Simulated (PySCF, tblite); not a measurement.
Isomers of C5H6O. Calculated harmonic vibrations of the isolated species, GFN2-xTB (tblite), most abundant isotopes, no scaling. This tight-binding method is rough: wavenumbers can miss measured ones by several per cent, in bad cases by 10 to 20. One conformer each.

Electronic energies: PBE0/pcSseg-1 single points on the GFN2-xTB geometries (PySCF, gas phase).

| SMILES | electronic energy, lowest = 0 (kJ/mol) |
| --- | --- |
| OCC=C1C=C1 | 292.0 |
| Cc1ccoc1 | 0.0 |
| C=CCC=C=O | 104.4 |
| O=C[C@H]1[C@H]2C[C@@H]12 | 182.5 |

Q: How do GFN2-xTB zero-point energies change the relative energies?

A: 
```tsv
SMILES	ZPE (kJ/mol)	of it from modes above 1550 cm⁻¹	electronic (kJ/mol)	with ZPE, lowest = 0 (kJ/mol)	lowest mode (cm⁻¹)	rings
Cc1ccoc1	251.2	120.9	0.0	0.0	84	1
C=CCC=C=O	242.4	133.5	104.4	95.6	46	0
O=C[C@H]1[C@H]2C[C@@H]12	246.1	120.0	182.5	177.5	86	2
OCC=C1C=C1	240.0	134.3	292.0	280.8	58	1
```

The zero-point energies span 11.2 kJ/mol, from `OCC=C1C=C1` to `Cc1ccoc1`. The order is unchanged.

Q: And how do the electronic energies of GFN2-xTB itself compare?

A: `Cc1ccoc1` 0.0; `C=CCC=C=O` 166.6; `O=C[C@H]1[C@H]2C[C@@H]12` 241.5; `OCC=C1C=C1` 342.6 kJ/mol, lowest = 0. Against the energies above, taken from the same isomer `Cc1ccoc1`, the largest difference is 62.2 kJ/mol.

Q: What do entropy and thermal enthalpy add at 298.15 K and 1 bar (rigid rotor, harmonic oscillator, one conformer each)?

A: 
| SMILES | point group | symmetry number | S (J/(mol K)) | H − H(0) (kJ/mol) | ZPE + H − H(0) − TS (kJ/mol) |
| --- | --- | --- | --- | --- | --- |
| Cc1ccoc1 | Cs | 1 | 311.6 | 16.87 | 175.1 |
| C=CCC=C=O | C1 | 1 | 346.8 | 20.66 | 159.7 |
| O=C[C@H]1[C@H]2C[C@@H]12 | Cs | 1 | 315.1 | 17.29 | 169.5 |
| OCC=C1C=C1 | C1 | 1 | 335.9 | 20.05 | 159.9 |

Wall-clock times with 12 atoms in the input, where recorded: PBE0/pcSseg-1 NMR shielding in PySCF (4 runs), 11 to 24 s each. They ran on one thread of Arm Neoverse N1 or Arm Neoverse V1 (where recorded). Each time covers all that its run computed. Some hosts were shared with other jobs.
